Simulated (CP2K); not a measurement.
# OH− (hydroxide) at PM6

Aim: the energy change on altering one bond length of OH− (hydroxide) at PM6, from 2 runs. 

The calculation is run with CP2K 2026.2.

## 1. Starting point

OH− has 2 atoms, charge -1, and is taken as a singlet. SMILES: `[OH-]`. The shape is that of a PBE0-D4/def2-TZVPD optimisation.

Bond lengths: O1–H2 0.964 Å.

## 2. The energy at PM6

The input, mol.inp:

```
&GLOBAL
    PROJECT mol
    RUN_TYPE ENERGY
    PRINT_LEVEL MEDIUM
&END GLOBAL

&FORCE_EVAL
    METHOD Quickstep
    &DFT
        CHARGE -1
        MULTIPLICITY 1
        &QS
            METHOD PM6
            EPS_DEFAULT 1.0E-10
            &SE
                &COULOMB
                    CUTOFF [angstrom] 50
                    RC_RANGE [angstrom] 0
                &END COULOMB
                &EXCHANGE
                    CUTOFF [angstrom] 50
                    RC_RANGE [angstrom] 0
                &END EXCHANGE
            &END SE
        &END QS
        &POISSON
            PERIODIC NONE
            POISSON_SOLVER ANALYTIC
        &END POISSON
        &SCF
            SCF_GUESS ATOMIC
            EPS_SCF 1.0E-06
            MAX_SCF 100
            ADDED_MOS 2
            &DIAGONALIZATION
                ALGORITHM STANDARD
            &END DIAGONALIZATION
            &MIXING
                METHOD DIRECT_P_MIXING
                ALPHA 0.4
            &END MIXING
        &END SCF
        &PRINT
            &MOMENTS
                PERIODIC F
                REFERENCE COM
                MAX_MOMENT 1
            &END MOMENTS
            &MO ON
                ENERGIES T
                OCCUPATION_NUMBERS T
                NDIGITS 6
                &EACH
                    QS_SCF 0
                &END EACH
                ADD_LAST NUMERIC
            &END MO
            &HIRSHFELD OFF
            &END HIRSHFELD
        &END PRINT
    &END DFT
    &SUBSYS
        &CELL
            ABC [angstrom] 12.8 12.3 12.4
            PERIODIC NONE
        &END CELL
        &COORD
            O      6.811800     6.018200     6.412500
            H      5.988200     6.281800     5.987500
        &END COORD
    &END SUBSYS
&END FORCE_EVAL
```

Command:

```
OMP_NUM_THREADS=1 cp2k.psmp mol.inp > mol.out
```

Output, shortened:

```text
CP2K| version string:                                       CP2K version 2026.2
[...]
 GLOBAL| Method name                                                        CP2K
[...]
 GLOBAL| Run type                                                         ENERGY
[...]
 *** WARNING in qs_environment.F:2210 :: More added MOs requested than     ***
 *** available. The full set of unoccupied MOs will be used. Use           ***
 *** 'ADDED_MOS -1' to always use all available MOs and to get rid of this ***
[...]
                             - Atoms:                                          2
[...]
                             - Spherical basis functions:                      5
[...]
 Number of electrons:                                                          8
[...]
     1 P_Mix/Diag. 0.40E+00    0.0     0.67871978       -10.2807113096 -1.03E+01
[...]
    12 DIIS/Diag.  0.21E-08    0.0     4.1039E-09       -11.1924038441 -4.20E-12
  *** SCF run converged in    12 steps ***
  Core-core repulsion energy [eV]:                             64.96421349759272
  Core Hamiltonian energy [eV]:                              -573.75960162562149
  Two-electron integral energy [eV]:                          408.46918169920332
  Electronic energy [eV]:                                    -369.52501077601983
  Total energy [eV]:                                         -304.56079727842712
  Atomic reference energy [eV]:                               303.21625485983793
  Heat of formation [kcal/mol]:                               -31.00588721248313
[...]
 SE_DIPOLE| Moment [Debye]          1.48481881      -0.47522855       0.76620689
 SE_DIPOLE| Derivative [a.u.]       0.00000000       0.00000000       0.00000000
 ENERGY| Total FORCE_EVAL ( QS ) energy [hartree]            -11.192403844064197
[...]
```

It took 0.26 s on 1 thread of Arm Neoverse V1, shared host.

## 3. The distorted shape at the same level

The input, run.inp:

```
&GLOBAL
 PROJECT run
 RUN_TYPE ENERGY
 PRINT_LEVEL MEDIUM
&END GLOBAL

&FORCE_EVAL
 METHOD QS
 &DFT
  CHARGE -1
  &QS
   METHOD PM6
   EPS_DEFAULT 1.0E-10
   &SE
    &COULOMB
     CUTOFF [angstrom] 50
     RC_RANGE [angstrom] 0
    &END COULOMB
    &EXCHANGE
     CUTOFF [angstrom] 50
     RC_RANGE [angstrom] 0
    &END EXCHANGE
   &END SE
  &END QS
  ! cluster boundary conditions
  &POISSON
   PERIODIC NONE
   POISSON_SOLVER ANALYTIC
  &END POISSON
  &SCF
   SCF_GUESS ATOMIC
   EPS_SCF 1.0E-06
   MAX_SCF 100
   ADDED_MOS 2
   &DIAGONALIZATION
    ALGORITHM STANDARD
   &END DIAGONALIZATION
   &MIXING
    METHOD DIRECT_P_MIXING
    ALPHA 0.4
   &END MIXING
  &END SCF
  ! extra output
  &PRINT
   &MOMENTS
    PERIODIC F
    REFERENCE COM
    MAX_MOMENT 1
   &END MOMENTS
   &MO ON
    ENERGIES T
    OCCUPATION_NUMBERS T
    NDIGITS 6
    &EACH
     QS_SCF 0
    &END EACH
    ADD_LAST NUMERIC
   &END MO
   &HIRSHFELD OFF
   &END HIRSHFELD
  &END PRINT
 &END DFT
 ! atoms, cell and kinds
 &SUBSYS
  &CELL
   ABC 13.2 12.4 12.6
   PERIODIC NONE
  &END CELL
  &COORD
   O      7.217690     6.002303     6.618745
   H      5.982310     6.397697     5.981255
  &END COORD
 &END SUBSYS
&END FORCE_EVAL
```

Command:

```
OMP_NUM_THREADS=1 cp2k.psmp -i run.inp -o run.out
```

Output, shortened:

```text
CP2K| version string:                                       CP2K version 2026.2
[...]
 GLOBAL| Method name                                                        CP2K
[...]
 GLOBAL| Run type                                                         ENERGY
[...]
 *** WARNING in qs_environment.F:2210 :: More added MOs requested than     ***
 *** available. The full set of unoccupied MOs will be used. Use           ***
 *** 'ADDED_MOS -1' to always use all available MOs and to get rid of this ***
[...]
                             - Atoms:                                          2
[...]
                             - Spherical basis functions:                      5
[...]
 Number of electrons:                                                          8
[...]
     1 P_Mix/Diag. 0.40E+00    0.0     0.87104724       -10.4911948058 -1.05E+01
[...]
    12 DIIS/Diag.  0.68E-07    0.0     0.00000017       -11.0915680892 -3.45E-09
  *** SCF run converged in    12 steps ***
  Core-core repulsion energy [eV]:                             48.33957922335122
  Core Hamiltonian energy [eV]:                              -564.63379179050764
  Two-electron integral energy [eV]:                          428.95459143963404
  Electronic energy [eV]:                                    -350.15649607069059
  Total energy [eV]:                                         -301.81691684733943
  Atomic reference energy [eV]:                               303.21625485983793
  Heat of formation [kcal/mol]:                                32.26950372692331
[...]
 SE_DIPOLE| Moment [Debye]          1.62612822      -0.52045633       0.83912681
 SE_DIPOLE| Derivative [a.u.]       0.00000000       0.00000000       0.00000000
 ENERGY| Total FORCE_EVAL ( QS ) energy [hartree]            -11.091568089236294
[...]
```

It took 0.26 s on 1 thread of Arm Neoverse V1, shared host.

## 4. Outcome

At PM6:

| quantity | value |
| --- | --- |
| first shape: total energy | -11.19240 Eh |
| first shape: HOMO energy | -2.05 eV |
| first shape: LUMO energy | 14.11 eV |
| first shape: HOMO–LUMO gap | 16.15 eV |
| first shape: heat of formation | -31.0 kcal/mol |
| distorted shape: total energy | -11.09157 Eh |
| distorted shape: HOMO energy | -1.40 eV |
| distorted shape: LUMO energy | 9.42 eV |
| distorted shape: HOMO–LUMO gap | 10.82 eV |
| distorted shape: heat of formation | 32.3 kcal/mol |
| energy change with the O1–H2 bond stretched from 0.964 to 1.445 Å | 2.744 eV |

What this shows: With the O1–H2 bond stretched from 0.964 to 1.445 Å the energy rises by 2.74 eV (63 kcal/mol). The first shape isn't relaxed at this level, so the change isn't measured from a minimum.
